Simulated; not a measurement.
Results of HSE06 (PAW) for bcc Rb.

A relaxed, unreconstructed slab of the (100) face has 4 atoms, two equal faces of 32.969 Å² each and an energy of -13078.8781 eV. A bulk cell of 2 atoms with the same orientation and in-plane k mesh has -6539.6300 eV. Energies are extrapolated to zero smearing.

Numerical settings: plane-wave cutoff 500 eV, 6×6×1 k mesh (along the axes of the cell as run), Fermi–Dirac smearing 0.1 eV, scalar-relativistic PAW data made under PBE.

Worked out: γ = (E_slab − N E_bulk per atom)/2A = [-13078.8781 − 4 × (-6539.6300/2)]/(2 × 32.969) = 0.0058 eV/Å². With 16.022 J/m² per eV/Å² this is 0.09 J/m², or 0.19 eV per surface cell and face.

Note: exact exchange on metals is sensitive to the k mesh and can open a false gap; the run warned that its exchange threshold was loose for the stress.

The program is a first-principles code.
